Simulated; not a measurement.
**H3NOSi: rigid scan of one bond length from a Python script**

How does the energy of H3NOSi change as one bond is stretched? The task is a rigid scan of one bond length, for H3NOSi. SMILES: N[Si]O.

Program: an electronic-structure code through its Python package. Level of theory: MP2/6-31G*. These are calculated values, not measurements.

## 1. Starting point

Bond lengths: N1–Si2 1.634 Å, Si2–O3 1.627 Å, N1–H4 1.005 Å, N1–H5 1.052 Å, O3–H6 0.966 Å. Angles: N1–Si2–O3 99.4°, Si2–N1–H4 110.4°, Si2–N1–H5 111.4°, H4–N1–H5 99.5°, Si2–O3–H6 117.3°.

The script holds or builds the structure itself.

## 2. The script

File scan_h3nosi.py:

```python
'''Stretching a bond of H3NOSi, the rest held rigid.'''

import dft
from ase import Atoms
import matplotlib.pyplot as plt
import numpy as np

BASIS = '6-31G*'
METHOD = 'mp2'

atoms = Atoms(['N', 'Si', 'O', 'H', 'H', 'H'], positions=[
    (-0.8213, -0.0076, -0.2625),
    (0.6374, -0.6158, -0.6793),
    (1.4889, -0.1964, 0.6419),
    (-1.4774, -0.1264, -1.0139),
    (-0.7999, 1.0436, -0.215),
    (1.0145, -0.1612, 1.4826),
])
molecule = dft.Crystal.molecule_from_ase(atoms)

symbols = [site.symbol for site in molecule.cartesian_sites]
start = np.array([site.position_ang for site in molecule.cartesian_sites])
axis = (start[1] - start[0]) / np.linalg.norm(start[1] - start[0])
moving = [1, 2, 5]
lengths, energies = [1.438, 1.504, 1.569, 1.634, 1.7, 1.765, 1.831, 1.929], []
for length in lengths:
    xyz = start.copy()
    xyz[moving] += (length - np.linalg.norm(start[1] - start[0])) * axis
    point = dft.Crystal.molecule()
    for symbol, place in zip(symbols, xyz):
        point = point.atom(symbol, place.tolist())
    calculation = (
        point.calculation()
        .basis(gaussian=BASIS)
        .correlation(METHOD)
    )
    summary = calculation.run(threads=1).report
    energies.append(summary['free_energy_ev'])
    print(f'r = {length:6.3f} A  E = {energies[-1]:.5f} eV  <S^2> = {abs(summary["mean_field"]["state"]["spin_squared"]):.3f}')

# quartic fit about the minimum
fit = np.polynomial.Polynomial.fit(lengths, np.array(energies) - min(energies), 4).convert()
roots = [r.real for r in fit.deriv().roots() if abs(r.imag) < 1e-9 and fit.deriv(2)(r.real) > 0]
r_e = min(roots, key=lambda r: abs(r - lengths[int(np.argmin(energies))]))
print(f'minimum of the fit at {r_e:.4f} A, force constant {fit.deriv(2)(r_e):.2f} eV/A^2')
plt.figure(figsize=(4.5, 3))
plt.plot(lengths, np.array(energies) - min(energies), 'o-')
plt.xlabel('bond length (A)')
plt.ylabel('E - E(min) (eV)')
plt.tight_layout()
plt.savefig('scan.png', dpi=100)
```

## 3. The input behind the calls

The engine receives this input (first run):

```yaml
crystal:
  periodic: [false, false, false]
  atoms:
    - { symbol: "N", position_ang: [-0.8213, -0.0076, -0.2625] }
    - { symbol: Si, position_ang: [0.4620719691133962, -0.5426975742885909, -0.6292028427548252] }
    - { symbol: O, position_ang: [1.3135719691133962, -0.12329757428859092, 0.6919971572451749] }
    - { symbol: H, position_ang: [-1.4774, -0.1264, -1.0139] }
    - { symbol: H, position_ang: [-0.7999, 1.0436, -0.215] }
    - { symbol: H, position_ang: [0.8391719691133962, -0.08809757428859094, 1.5326971572451746] }
basis:
  gaussian:
    orbitals: "6-31G*"
correlation:
  method: mp2
```

## 4. Launch

On the command line:

```
python scan_h3nosi.py
```

Output:

```text
r =  1.438 A  E = -11437.65573 eV  <S^2> = 0.000
r =  1.504 A  E = -11438.67046 eV  <S^2> = 0.000
r =  1.569 A  E = -11439.32076 eV  <S^2> = 0.000
r =  1.634 A  E = -11439.71515 eV  <S^2> = 0.000
r =  1.700 A  E = -11439.92272 eV  <S^2> = 0.000
r =  1.765 A  E = -11439.98796 eV  <S^2> = 0.000
r =  1.831 A  E = -11439.95167 eV  <S^2> = 0.000
r =  1.929 A  E = -11439.76793 eV  <S^2> = 0.000
minimum of the fit at 1.7724 A, force constant 21.96 eV/A^2
```

Run time: 3.8 s. Hardware: 1 thread of Arm Neoverse V1, shared host; peak memory 0.19 GiB.

## 5. What changed from run to run

The engine's inputs for some of the other runs:

Run 2, against run 1:

```diff
@@ -5,2 +5,2 @@
-    - { symbol: Si, position_ang: [0.4620719691133962, -0.5426975742885909, -0.6292028427548252] }
-    - { symbol: O, position_ang: [1.3135719691133962, -0.12329757428859092, 0.6919971572451749] }
+    - { symbol: Si, position_ang: [0.5209749941213825, -0.5672569900765235, -0.6460334321997616] }
+    - { symbol: O, position_ang: [1.3724749941213823, -0.14785699007652348, 0.6751665678002384] }
@@ -9 +9 @@
-    - { symbol: H, position_ang: [0.8391719691133962, -0.08809757428859094, 1.5326971572451746] }
+    - { symbol: H, position_ang: [0.8980749941213825, -0.11265699007652351, 1.5158665678002383] }
```

Run 4, against run 1:

```diff
@@ -5,2 +5,2 @@
-    - { symbol: Si, position_ang: [0.4620719691133962, -0.5426975742885909, -0.6292028427548252] }
-    - { symbol: O, position_ang: [1.3135719691133962, -0.12329757428859092, 0.6919971572451749] }
+    - { symbol: Si, position_ang: [0.6369961039855976, -0.6156315969315421, -0.6791845932276664] }
+    - { symbol: O, position_ang: [1.4884961039855975, -0.1962315969315421, 0.6420154067723336] }
@@ -9 +9 @@
-    - { symbol: H, position_ang: [0.8391719691133962, -0.08809757428859094, 1.5326971572451746] }
+    - { symbol: H, position_ang: [1.0140961039855976, -0.16103159693154212, 1.4827154067723334] }
```

Run 5, against run 1:

```diff
@@ -5,2 +5,2 @@
-    - { symbol: Si, position_ang: [0.4620719691133962, -0.5426975742885909, -0.6292028427548252] }
-    - { symbol: O, position_ang: [1.3135719691133962, -0.12329757428859092, 0.6919971572451749] }
+    - { symbol: Si, position_ang: [0.6958991289935839, -0.6401910127194747, -0.6960151826726029] }
+    - { symbol: O, position_ang: [1.5473991289935838, -0.22079101271947466, 0.6251848173273972] }
@@ -9 +9 @@
-    - { symbol: H, position_ang: [0.8391719691133962, -0.08809757428859094, 1.5326971572451746] }
+    - { symbol: H, position_ang: [1.0729991289935839, -0.1855910127194747, 1.465884817327397] }
```

Lines on the test bed's own set-up are left out of the output.

## 6. The engine's runs

The 8 runs, in the order started:

```tsv
run	distance (Å)	energy from run 6 (eV)	iterations in all	CPU time (s)
1	1.44	2.3322	11	0.33
2	1.50	1.3175	11	0.32
3	1.57	0.6672	11	0.32
4	1.63	0.2728	11	0.32
5	1.70	0.0652	11	0.32
6	1.76	0.0000	11	0.32
7	1.83	0.0363	11	0.33
8	1.93	0.2200	11	0.33
```

## 7. Summary of results

| quantity | value |
| --- | --- |
| bond length at the fit's minimum | 1.7724 Å |
| runs compared | 8 |
| range of energy | 2.332 eV |
| lowest point, distance (Å) | 1.76 |

**Reading.** The lowest point, at 1.76, lies inside the range. The ends stand 2.33 and 0.22 eV above it. The distance scanned is the script's pair 0, 1. Caveats:
- The rest of the molecule is held rigid at a force-field or estimated start geometry, and the basis set is modest; single-reference methods fail as a bond breaks.
- The orbitals are restricted, so S² is zero by construction.
